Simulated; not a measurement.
Geometry (Å), basis def2-SVP:
```xyz
10

C     -0.10645     0.00012     0.65826
C     -0.01251     1.23541    -0.20866
C     -0.01309    -1.23546    -0.20829
H      0.75141     0.00003     1.35497
H      0.06819     2.15573     0.38660
H      0.06717    -2.15565     0.38725
H      0.85622     1.26051    -0.94070
H     -0.90284     1.36034    -0.84804
H     -0.90348    -1.36017    -0.84763
H      0.85562    -1.26120    -0.94032
```

Output of a run of the program:

```
WARN dft: RAYON_NUM_THREADS=4 ignored (pool sized by the plan → 4); use --threads N
Functional definition: PBE0
integrals: 0.02 GiB planned
880 factors; their error is unknown
mean field: 0.21 GiB planned
mean field evaluation 1: about -3213.5608 eV, gradient 3.2e1 eV
mean field evaluation 2: about -3210.7183 eV, gradient 4.5e1 eV
mean field evaluation 4: about -3216.4583 eV, gradient 1.7e0 eV
mean field evaluation 8: about -3216.4515 eV, gradient 2.8e-2 eV
mean field -3216.45154894 eV, -118.2024142343 hartree, gradient 4.4e-5 eV, S^2 0.000000; 0 other end points of the search recorded, 0 dependent functions left out
reference -3216.45157259 eV, -118.2024151036 hartree; 13, 13 occupied and 64, 64 virtual orbitals, 880 factors
Total energy: -3216.45157259 eV, -118.2024151036 hartree
```

Question: Write an input that produces this run.

Answer: Several could match; the one computed here: 
Input:
```yaml
crystal:
  periodic: [false, false, false]
  atoms:
    - {symbol: C, position_ang: [-0.10644814, 0.00012443, 0.65826033]}
    - {symbol: C, position_ang: [-0.01250920, 1.23540580, -0.20866068]}
    - {symbol: C, position_ang: [-0.01309094, -1.23546271, -0.20828770]}
    - {symbol: H, position_ang: [0.75140505, 0.00002762, 1.35496915]}
    - {symbol: H, position_ang: [0.06818934, 2.15573248, 0.38660255]}
    - {symbol: H, position_ang: [0.06717427, -2.15564754, 0.38725335]}
    - {symbol: H, position_ang: [0.85621810, 1.26051106, -0.94069973]}
    - {symbol: H, position_ang: [-0.90284048, 1.36033553, -0.84804432]}
    - {symbol: H, position_ang: [-0.90348099, -1.36016621, -0.84763366]}
    - {symbol: H, position_ang: [0.85562439, -1.26119803, -0.94031908]}
basis:
  gaussian:
    orbitals: def2-SVP
hamiltonian:
  xc: {name: PBE0}
total_charge: -1
```
